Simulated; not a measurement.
in.yaml

```yaml
crystal:
  periodic: [false, false, false]
  atoms:
    - {symbol: N, position_ang: [0.000000, 0.000000, 0.000000]}
    - {symbol: H, position_ang: [0.901454, 0.904446, 0.901256]}
    - {symbol: H, position_ang: [-0.905391, -0.898252, 0.903502]}
    - {symbol: H, position_ang: [-0.899377, 0.900316, -0.907445]}
    - {symbol: H, position_ang: [0.903314, -0.906509, -0.897313]}
basis:
  gaussian: {orbitals: def2-TZVP, point_charges: [{charge: -0.50, position_ang: [3.626, 0.528, -0.738]}]}
total_charge: 1
magnetization: {spin_polarized: false}
hamiltonian: {xc: {name: PBE}}
correlation: {method: bccd, electrons: all, diis_vectors: 2}
```

```sh
$ dft run in.yaml --threads 1 --pin off --events-out ev --progress --plain --max-ram 2393MiB
```

Log:

```
403 factors; integrals over basis functions are off by at most 5.7e-4 eV
mean field evaluation 1: about -1505.3544 eV, gradient 1.3e2 eV
mean field evaluation 2: about -1505.3535 eV, gradient 1.3e2 eV
mean field evaluation 4: about -1503.8469 eV, gradient 1.3e2 eV
mean field evaluation 8: about -1539.9426 eV, gradient 4.0e-3 eV
mean field evaluation 16: about -1486.2856 eV, gradient 1.1e1 eV
mean field evaluation 32: about -1496.6747 eV, gradient 4.0e1 eV
mean field -1539.93980563 eV, -56.5917440483 hartree, gradient 1.9e-6 eV, S^2 0.000000; 0 other end points of the search recorded, 0 dependent functions left out
reference -1529.32069002 eV, -56.2014987474 hartree; 5, 5 occupied and 50, 50 virtual orbitals, 403 factors
second order -8.66575957 eV of doubles, -0.43545342 eV of singles
cycle   1  -8.39175774 eV  change    7.0e-1 eV  update   1.1e-1
cycle   2  -8.78956500 eV  change   -4.0e-1 eV  update   5.1e-2
cycle   3  -8.96966803 eV  change   -1.8e-1 eV  update   2.3e-2
cycle   4  -8.97996464 eV  change   -1.0e-2 eV  update   1.1e-2
cycle   5  -9.03257379 eV  change   -5.3e-2 eV  update   4.4e-3
cycle   6  -9.02052158 eV  change    1.2e-2 eV  update   1.7e-3
cycle   7  -9.02581034 eV  change   -5.3e-3 eV  update   1.0e-3
cycle   8  -9.02608567 eV  change   -2.8e-4 eV  update   5.0e-4
cycle   9  -9.02497782 eV  change    1.1e-3 eV  update   1.3e-4
cycle  10  -9.02510829 eV  change   -1.3e-4 eV  update   5.9e-5
cycle  11  -9.02495946 eV  change    1.5e-4 eV  update   2.2e-5
cycle  12  -9.02496746 eV  change   -8.0e-6 eV  update   1.3e-5
cycle  13  -9.02491989 eV  change    4.8e-5 eV  update   8.2e-6
cycle  14  -9.02490728 eV  change    1.3e-5 eV  update   2.9e-6
cycle  15  -9.02491003 eV  change   -2.8e-6 eV  update   1.3e-6
Total energy: -1538.34560005 eV, -56.5331580737 hartree
```

Ran on 1 thread of Intel Xeon Platinum 8375C, shared host: 1.4 s wall, 0.18 GiB peak host memory.
